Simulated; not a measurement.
Input file:

```yaml
crystal:
  periodic: [false, false, false]
  atoms:
    - {symbol: Al, position_ang: [-0.047956, 0.006434, -0.131318]}
    - {symbol: H, position_ang: [0.295759, 0.016463, 1.998816]}
    - {symbol: H, position_ang: [-0.393409, -0.026669, 1.961252]}
    - {symbol: H, position_ang: [0.740067, 1.310277, -0.165719]}
    - {symbol: H, position_ang: [0.641319, -1.472295, -0.279096]}
basis:
  gaussian: {orbitals: aug-cc-pVTZ}
magnetization: {spin_polarized: false, initial_magnetization: 1}
correlation: {method: ccsdtq, electrons: all}
scf: {lower_state_search: full}
output: {forces: true}
```

```sh
$ dft run in.yaml --threads 1 --pin off --events-out ev --progress --plain --max-ram 2393MiB
```

How does this run end?

Out of memory. The input was made wrong on purpose (too large for memory), so the run isn't a sound calculation of what was asked.
```
1650 factors; integrals over basis functions are off by at most 1.9e-7 eV
mean field evaluation 1: about -6643.0003 eV, gradient 9.9e0 eV
mean field evaluation 2: about -6643.0026 eV, gradient 9.9e0 eV
mean field evaluation 4: about -6643.9903 eV, gradient 5.4e-1 eV
mean field evaluation 8: about -6643.9947 eV, gradient 6.6e-4 eV
mean field evaluation 16: about -6622.1233 eV, gradient 3.5e1 eV
mean field evaluation 32: about -6643.9572 eV, gradient 1.2e0 eV
mean field evaluation 64: about -6640.9228 eV, gradient 3.7e-3 eV
mean field -6643.99470193 eV, -244.1623018346 hartree, gradient 1.9e-6 eV, S^2 0.750000; 4 other end points of the search recorded, 0 dependent functions left out
determinant -6643.99470193 eV, -244.1623018346 hartree, with singles and doubles -6649.66882393 eV, -244.3708219721 hartree
determinant -6640.92284606 eV, -244.0494132136 hartree, with singles and doubles -6646.90991906 eV, -244.2694340881 hartree
reference -6643.99470193 eV, -244.1623018346 hartree; 9, 8 occupied and 133, 134 virtual orbitals, 1650 factors
Error: the run needs more than the 2.33 GiB of memory given, because the steps of its equations don't fit beside its arrays
refused for memory
```

Cost: the CCSDTQ/aug-cc-pVTZ run behind this (5 atoms in its input) lasted 98 s of wall time on one thread of Intel Xeon Platinum 8488C. The host was shared with other jobs. The program was a development build.
